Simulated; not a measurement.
## Molecular dynamics, step by step

C₃H₅Cl (SMILES C#C.CCl), closed shell, PBE0-D4/def2-SVP. Settings (timestep in fs, temperature in K; T counts 21 degrees of freedom):

```yaml
hamiltonian: {xc: pbe0, dispersion: d4}
md: {n_steps: 30, timestep: 0.5, temperature: 300, ensemble: nve, seed: 583, initial_velocities: maxwell_boltzmann}
```

Start (the SMILES describes the start alone):

C1  (-0.064, -0.002, -1.815)
C2  (0.998, -0.097, -2.362)
H3  (-1.002, 0.082, -1.314)
H4  (1.938, -0.181, -2.855)
C5  (-0.230, 0.025, 1.704)
Cl6  (-1.950, 0.197, 1.293)
H7  (0.320, 0.835, 1.232)
H8  (0.121, -0.933, 1.330)
H9  (-0.131, 0.074, 2.786)
(Å)

```json
{"step": "0", "time (fs)": "0.00", "potential energy less the start (meV)": "0.0", "kinetic energy (meV)": "271.4", "T (K)": "300"}
{"step": "2", "time (fs)": "1.00", "potential energy less the start (meV)": "13.7", "kinetic energy (meV)": "258.1", "T (K)": "285"}
{"step": "4", "time (fs)": "2.00", "potential energy less the start (meV)": "29.1", "kinetic energy (meV)": "243.0", "T (K)": "269"}
{"step": "6", "time (fs)": "3.00", "potential energy less the start (meV)": "30.6", "kinetic energy (meV)": "241.3", "T (K)": "267"}
{"step": "8", "time (fs)": "4.00", "potential energy less the start (meV)": "28.8", "kinetic energy (meV)": "242.7", "T (K)": "268"}
{"step": "10", "time (fs)": "5.00", "potential energy less the start (meV)": "44.7", "kinetic energy (meV)": "226.8", "T (K)": "251"}
{"step": "12", "time (fs)": "6.00", "potential energy less the start (meV)": "80.6", "kinetic energy (meV)": "191.2", "T (K)": "211"}
{"step": "14", "time (fs)": "7.00", "potential energy less the start (meV)": "115.3", "kinetic energy (meV)": "156.9", "T (K)": "173"}
{"step": "16", "time (fs)": "8.00", "potential energy less the start (meV)": "125.3", "kinetic energy (meV)": "146.9", "T (K)": "162"}
{"step": "18", "time (fs)": "9.00", "potential energy less the start (meV)": "110.6", "kinetic energy (meV)": "161.2", "T (K)": "178"}
{"step": "20", "time (fs)": "10.00", "potential energy less the start (meV)": "95.7", "kinetic energy (meV)": "175.8", "T (K)": "194"}
{"step": "22", "time (fs)": "11.00", "potential energy less the start (meV)": "100.9", "kinetic energy (meV)": "170.7", "T (K)": "189"}
{"step": "24", "time (fs)": "12.00", "potential energy less the start (meV)": "115.8", "kinetic energy (meV)": "156.3", "T (K)": "173"}
{"step": "26", "time (fs)": "13.00", "potential energy less the start (meV)": "113.7", "kinetic energy (meV)": "158.5", "T (K)": "175"}
{"step": "28", "time (fs)": "14.00", "potential energy less the start (meV)": "90.6", "kinetic energy (meV)": "181.1", "T (K)": "200"}
{"step": "30", "time (fs)": "15.00", "potential energy less the start (meV)": "72.3", "kinetic energy (meV)": "199.1", "T (K)": "220"}
```

Step 6, positions (Å) and forces (eV/Å):

```csv
atom,x,y,z,Fx,Fy,Fz
C1,-0.064,0.005,-1.814,-1.154,0.234,0.788
C2,1.007,-0.103,-2.349,1.100,-0.080,-0.878
H3,-1.003,0.139,-1.271,0.460,-0.146,-0.270
H4,1.932,-0.180,-2.920,-0.424,-0.010,0.394
C5,-0.212,0.019,1.683,-0.778,0.536,-0.106
Cl6,-1.960,0.196,1.298,0.367,-0.161,-0.147
H7,0.336,0.807,1.174,0.159,0.254,-0.178
H8,0.165,-0.944,1.379,0.036,-0.668,-0.269
H9,-0.143,0.138,2.751,0.234,0.040,0.666
```

Step 10, positions (Å) and forces (eV/Å):

```json
{"atom": "C1", "x": "-0.069", "y": "0.011", "z": "-1.810", "Fx": "0.402", "Fy": "0.124", "Fz": "0.099"}
{"atom": "C2", "x": "1.017", "y": "-0.108", "z": "-2.344", "Fx": "-0.487", "Fy": "0.097", "Fz": "-0.211"}
{"atom": "H3", "x": "-0.988", "y": "0.171", "z": "-1.251", "Fx": "0.231", "Fy": "-0.168", "Fz": "-0.178"}
{"atom": "H4", "x": "1.914", "y": "-0.181", "z": "-2.948", "Fx": "-0.169", "Fy": "-0.057", "Fz": "0.317"}
{"atom": "C5", "x": "-0.203", "y": "0.017", "z": "1.668", "Fx": "-0.277", "Fy": "0.281", "Fz": "0.372"}
{"atom": "Cl6", "x": "-1.967", "y": "0.195", "z": "1.301", "Fx": "0.627", "Fy": "-0.241", "Fz": "-0.179"}
{"atom": "H7", "x": "0.354", "y": "0.801", "z": "1.126", "Fx": "-0.164", "Fy": "-0.184", "Fz": "0.091"}
{"atom": "H8", "x": "0.196", "y": "-0.980", "z": "1.399", "Fx": "-0.413", "Fy": "0.251", "Fz": "-0.016"}
{"atom": "H9", "x": "-0.140", "y": "0.183", "z": "2.758", "Fx": "0.251", "Fy": "-0.102", "Fz": "-0.295"}
```

Step 12, positions (Å) and forces (eV/Å):

| atom | x | y | z | Fx | Fy | Fz |
| --- | --- | --- | --- | --- | --- | --- |
| C1 | -0.071 | 0.014 | -1.808 | 1.311 | 0.024 | -0.336 |
| C2 | 1.022 | -0.110 | -2.342 | -1.407 | 0.202 | 0.232 |
| H3 | -0.976 | 0.185 | -1.245 | -0.046 | -0.140 | -0.027 |
| H4 | 1.901 | -0.182 | -2.957 | 0.115 | -0.090 | 0.154 |
| C5 | -0.198 | 0.016 | 1.661 | -0.088 | 0.171 | 0.574 |
| Cl6 | -1.969 | 0.195 | 1.302 | 0.739 | -0.269 | -0.183 |
| H7 | 0.362 | 0.796 | 1.103 | -0.285 | -0.345 | 0.196 |
| H8 | 0.207 | -0.998 | 1.409 | -0.587 | 0.629 | 0.064 |
| H9 | -0.135 | 0.204 | 2.760 | 0.248 | -0.181 | -0.674 |

Last step (30):

```
9
angstrom
C -0.0461 0.0438 -1.7948
C 1.0179 -0.1236 -2.3190
H -0.9183 0.2425 -1.1973
H 1.8624 -0.2355 -2.9686
C -0.1784 0.0207 1.6122
Cl -1.9847 0.1882 1.3122
H 0.3536 0.6749 0.9122
H 0.1086 -1.0270 1.4762
H 0.0072 0.3453 2.6423
```

Hardware: 4 CPU threads of an Intel Xeon Platinum 8488C, shared host. Wall time about 23 s.
